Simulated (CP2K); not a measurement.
**C3H9N (propylamine) at PM6**

Aim: the energy change on altering one bond length of C3H9N (propylamine) at PM6, from 2 runs. 

The calculation is run with CP2K 2026.2.

2 further runs of the same task are left out: 2 set aside as unsound or not needed.

### Step 1. The system as given

C3H9N: 13 atoms, total charge 0, spin state singlet. SMILES: `CCCN`. The shape is that of a PBE0-D4/def2-TZVP optimisation. This is one conformer, not always the lowest.

Bond lengths: C1–C2 1.519 Å, C2–C3 1.526 Å, C3–N4 1.453 Å, C1–H5 1.092 Å, C1–H6 1.094 Å, C1–H7 1.093 Å, C2–H8 1.097 Å, C2–H9 1.096 Å, C3–H10 1.096 Å, C3–H11 1.095 Å, N4–H12 1.013 Å, N4–H13 1.012 Å. Some angles: C1–C2–C3 113.6°, C2–C3–N4 116.6°, C1–C2–H8 109.8°, C1–C2–H9 109.6°, C3–C2–H8 108.9°, C3–C2–H9 108.5°, C2–C1–H5 111.5°, C2–C1–H6 111.0°, C2–C1–H7 111.6°, C2–C3–H10 109.2°.

### Step 2. The energy at PM6

The input, gas.inp:

```
&force_eval
    method QS
    &dft
        ! Quickstep
        &qs
            method PM6
            eps_default 1.0E-10
            &se
                &coulomb
                    cutoff [angstrom] 50
                    rc_range [angstrom] 0
                &end
                &exchange
                    cutoff [angstrom] 50
                    rc_range [angstrom] 0
                &end
            &end
        &end
        &poisson
            periodic NONE
            poisson_solver ANALYTIC
        &end
        &scf
            scf_guess ATOMIC
            eps_scf 1.0E-06
            max_scf 150
            added_mos 4
            &diagonalization
                algorithm STANDARD
            &end
            &mixing
                method DIRECT_P_MIXING
                alpha 0.4
            &end
        &end
        &print
            &moments
                periodic F
                reference COM
                max_moment 1
            &end
            &mo ON
                energies T
                occupation_numbers T
                ndigits 6
                &each
                    qs_scf 0
                &end
                add_last NUMERIC
            &end
            &hirshfeld OFF
            &end
        &end
    &end
    &subsys
        &cell
            abc 20.2 19.2 19.3
            periodic NONE
        &end
        &coord
            SCALED T
            C    0.44496040   0.51041667   0.53696114
            C    0.49840594   0.45778646   0.51899741
            C    0.56758416   0.48936979   0.51405440
            N    0.57772772   0.54170312   0.46073316
            H    0.39639109   0.48576562   0.54102332
            H    0.45539109   0.53580729   0.58653627
            H    0.44104950   0.55111458   0.49754663
            H    0.48645545   0.43232292   0.46967617
            H    0.49918317   0.41643229   0.55814767
            H    0.58058416   0.51294271   0.56395078
            H    0.60360891   0.44766146   0.50547409
            H    0.56595545   0.52237500   0.41346373
            H    0.54827723   0.58356771   0.46880052
        &end
    &end
&end

&global
    project gas
    run_type ENERGY
    print_level MEDIUM
&end
```

The run is started by

```console
$ OMP_NUM_THREADS=1 cp2k.psmp -i gas.inp -o gas.out
```

Log:

```text
CP2K| version string:                                       CP2K version 2026.2
[...]
 GLOBAL| Method name                                                        CP2K
[...]
 GLOBAL| Run type                                                         ENERGY
[...]
                             - Atoms:                                         13
[...]
                             - Spherical basis functions:                     25
[...]
 Number of electrons:                                                         26
[...]
     1 P_Mix/Diag. 0.40E+00    0.0     0.75350984       -16.6705695118 -1.67E+01
[...]
    16 DIIS/Diag.  0.22E-06    0.0     0.00000092       -24.6172755415 -6.84E-12
  *** SCF run converged in    16 steps ***
  Core-core repulsion energy [eV]:                           1885.04586755369974
  Core Hamiltonian energy [eV]:                             -1066.67432268399807
  Two-electron integral energy [eV]:                        -2976.48335826656376
  Electronic energy [eV]:                                   -2554.91600181728018
  Total energy [eV]:                                         -669.87013426358010
  Atomic reference energy [eV]:                               669.24463087048093
  Heat of formation [kcal/mol]:                               -14.42445205842320
[...]
 SE_DIPOLE| Moment [Debye]          1.87980673       0.63385418      -0.15376831
 SE_DIPOLE| Derivative [a.u.]       0.00000000       0.00000000       0.00000000
 ENERGY| Total FORCE_EVAL ( QS ) energy [hartree]            -24.617275541544423
[...]
```

Run time: 0.28 s. Hardware: 1 thread of Arm Neoverse V1, shared host.

### Step 3. The distorted shape, same level

The input, gas.inp:

```
&GLOBAL
 PROJECT_NAME gas
 RUN_TYPE ENERGY
 PRINT_LEVEL MEDIUM
&END GLOBAL

&FORCE_EVAL
 METHOD Quickstep
 &DFT
  # Quickstep
  &QS
   METHOD PM6
   EPS_DEFAULT 1.0E-10
   &SE
    &COULOMB
     CUTOFF [angstrom] 50
     RC_RANGE [angstrom] 0
    &END COULOMB
    &EXCHANGE
     CUTOFF [angstrom] 50
     RC_RANGE [angstrom] 0
    &END EXCHANGE
   &END SE
  &END QS
  &POISSON
   PERIODIC NONE
   POISSON_SOLVER ANALYTIC
  &END POISSON
  &SCF
   SCF_GUESS ATOMIC
   EPS_SCF 1.0E-06
   MAX_SCF 150
   ADDED_MOS 4
   &DIAGONALIZATION
    ALGORITHM STANDARD
   &END DIAGONALIZATION
   &MIXING
    METHOD DIRECT_P_MIXING
    ALPHA 0.4
   &END MIXING
  &END SCF
  # extra output
  &PRINT
   &MOMENTS
    PERIODIC F
    REFERENCE COM
    MAX_MOMENT 1
   &END MOMENTS
   &MO ON
    ENERGIES T
    OCCUPATION_NUMBERS T
    NDIGITS 6
    &EACH
     QS_SCF 0
    &END EACH
    ADD_LAST NUMERIC
   &END MO
   &HIRSHFELD OFF
   &END HIRSHFELD
  &END PRINT
 &END DFT
 # atoms, cell and kinds
 &SUBSYS
  &CELL
   ABC 20.2 19.6 19.3
   PERIODIC NONE
  &END CELL
  &COORD
   SCALED T
   C    0.44496040   0.49995099   0.53696114
   C    0.49840594   0.44839487   0.51899741
   C    0.56758416   0.47933365   0.51405440
   N    0.57772772   0.53059895   0.46073316
   H    0.39639109   0.47580304   0.54102332
   H    0.45539109   0.52482344   0.58653627
   H    0.44104950   0.53981834   0.49754663
   H    0.48645545   0.42345099   0.46967617
   H    0.49918317   0.40788467   0.55814767
   H    0.58058416   0.50242548   0.56395078
   H    0.60360891   0.43847651   0.50547409
   H    0.56595545   0.51166528   0.41346373
   H    0.53355119   0.59211533   0.47283440
  &END COORD
 &END SUBSYS
&END FORCE_EVAL
```

The run is started by

```console
$ OMP_NUM_THREADS=1 cp2k.psmp gas.inp > gas.out
```

Log:

```text
CP2K| version string:                                       CP2K version 2026.2
[...]
 GLOBAL| Method name                                                        CP2K
[...]
 GLOBAL| Run type                                                         ENERGY
[...]
                             - Atoms:                                         13
[...]
                             - Spherical basis functions:                     25
[...]
 Number of electrons:                                                         26
[...]
     1 P_Mix/Diag. 0.40E+00    0.0     0.75633607       -16.8582918280 -1.69E+01
[...]
    16 DIIS/Diag.  0.33E-06    0.0     0.00000094       -24.5385757987 -2.20E-11
  *** SCF run converged in    16 steps ***
  Core-core repulsion energy [eV]:                           1862.70398800016164
  Core Hamiltonian energy [eV]:                             -1062.11433081078735
  Two-electron integral energy [eV]:                        -2936.63652508169707
  Electronic energy [eV]:                                   -2530.43259335163611
  Total energy [eV]:                                         -667.72860535147436
  Atomic reference energy [eV]:                               669.24463087048093
  Heat of formation [kcal/mol]:                                34.96038176533641
[...]
 SE_DIPOLE| Moment [Debye]          2.22162197       0.21814829      -0.21980197
 SE_DIPOLE| Derivative [a.u.]       0.00000000       0.00000000       0.00000000
 ENERGY| Total FORCE_EVAL ( QS ) energy [hartree]            -24.538575798694346
[...]
```

It took 0.28 s on 1 thread of Arm Neoverse V1, shared host.

### Step 4. Results

At PM6:

| quantity | value |
| --- | --- |
| first shape: total energy | -24.61728 Eh |
| first shape: dipole moment | 1.99 D |
| first shape: HOMO energy | -9.36 eV |
| first shape: LUMO energy | 3.69 eV |
| first shape: HOMO–LUMO gap | 13.05 eV |
| first shape: heat of formation | -14.4 kcal/mol |
| distorted shape: total energy | -24.53858 Eh |
| distorted shape: dipole moment | 2.24 D |
| distorted shape: HOMO energy | -9.11 eV |
| distorted shape: LUMO energy | 1.99 eV |
| distorted shape: HOMO–LUMO gap | 11.10 eV |
| distorted shape: heat of formation | 35.0 kcal/mol |
| energy change with the N4–H13 bond stretched from 1.012 to 1.518 Å | 2.142 eV |

With the N4–H13 bond stretched from 1.012 to 1.518 Å the energy rises by 2.14 eV (49 kcal/mol). The first shape isn't relaxed at this level, so the change isn't measured from a minimum.
